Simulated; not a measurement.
Input file:

```yaml
crystal:
  periodic: [false, false, false]
  atoms:
    - {symbol: C, position_ang: [0.000000, 0.000000, 0.704600]}
    - {symbol: Be, position_ang: [0.000000, 0.000000, 2.328800]}
    - {symbol: H, position_ang: [0.000000, 0.000000, -3.033400]}
basis:
  gaussian: {orbitals: 6-31G}
magnetization: {spin_polarized: false, initial_magnetization: 1}
correlation: {method: ccsdtq, electrons: outside_noble_gas}
```

```sh
$ dft run in.yaml --threads 1 --pin off --events-out ev --progress --plain --max-ram 2393MiB
```

Output:

```
441 factors; integrals over basis functions are off by at most 1.2e-7 eV
mean field evaluation 1: about -1425.7138 eV, gradient 1.8e1 eV
mean field evaluation 2: about -1425.7143 eV, gradient 1.8e1 eV
mean field evaluation 4: about -1427.8940 eV, gradient 1.8e1 eV
mean field evaluation 8: about -1433.1473 eV, gradient 3.8e0 eV
mean field evaluation 16: about -1433.4262 eV, gradient 9.1e-4 eV
mean field evaluation 32: about -1433.4249 eV, gradient 1.8e-1 eV
mean field evaluation 64: about -1428.6478 eV, gradient 4.8e0 eV
mean field evaluation 96: about -1428.4029 eV, gradient 1.7e0 eV
mean field evaluation 128: about -1429.7272 eV, gradient 5.3e0 eV
mean field evaluation 160: about -1428.9302 eV, gradient 1.4e-4 eV
...
mean field -1433.42617728 eV, -52.6774404038 hartree, gradient 6.7e-6 eV, S^2 0.750000; 12 other end points of the search recorded, 0 dependent functions left out
...
determinant -1433.42617728 eV, -52.6774404038 hartree, with singles and doubles -1437.15592359 eV, -52.8145060526 hartree
determinant -1430.62846399 eV, -52.5746263367 hartree, with singles and doubles -1434.15396285 eV, -52.7041860301 hartree
determinant -1430.18896751 eV, -52.5584751390 hartree, with singles and doubles -1435.91649442 eV, -52.7689578707 hartree
determinant -1428.21188216 eV, -52.4858185926 hartree, with singles and doubles -1434.80765149 eV, -52.7282086447 hartree
unrestricted determinant -1437.41649722 eV, -52.8240819570 hartree, S^2 2.7006
2 core orbitals not correlated: weight in the atoms' cores, before any rotation towards them, 1.000 or more for the frozen orbitals, at most 0.000 for the correlated occupied ones
reference -1433.42617728 eV, -52.6774404038 hartree; 4, 3 occupied and 14, 15 virtual orbitals, 441 factors
second order -2.98863972 eV of doubles, -0.00006576 eV of singles
...
cycle  42  -4.20416552 eV  change   -4.1e-8 eV  update   6.2e-7
cycle  43  -4.20416543 eV  change    8.3e-8 eV  update   6.3e-7
cycle  44  -4.20416532 eV  change    1.1e-7 eV  update   6.5e-7
cycle  45  -4.20416483 eV  change    5.0e-7 eV  update   6.6e-7
cycle  46  -4.20416466 eV  change    1.6e-7 eV  update   7.2e-7
cycle  47  -4.20416400 eV  change    6.7e-7 eV  update   6.6e-7
cycle  48  -4.20416376 eV  change    2.4e-7 eV  update   5.8e-7
cycle  49  -4.20416342 eV  change    3.3e-7 eV  update   5.1e-7
cycle  50  -4.20416276 eV  change    6.6e-7 eV  update   3.6e-7
cycle  51  -4.20416265 eV  change    1.1e-7 eV  update   1.4e-7
WARN: these amplitudes may be one of several solutions (largest doubles amplitude 0.82, level shift 0.00 eV)
WARN: in the space of 8 natural orbitals, full CI finds another state of this spin 1.277 eV below this run's state, or below the method's energy where it doesn't find this run's state
Total energy: -1437.63033993 eV, -52.8319405315 hartree
```

The T1 diagnostic is 0.092. The program found a lower state of this spin, so this energy isn't the lowest state's.

Ran on 1 thread of AMD EPYC 7B13, shared host: 63 s wall, 0.21 GiB peak host memory.
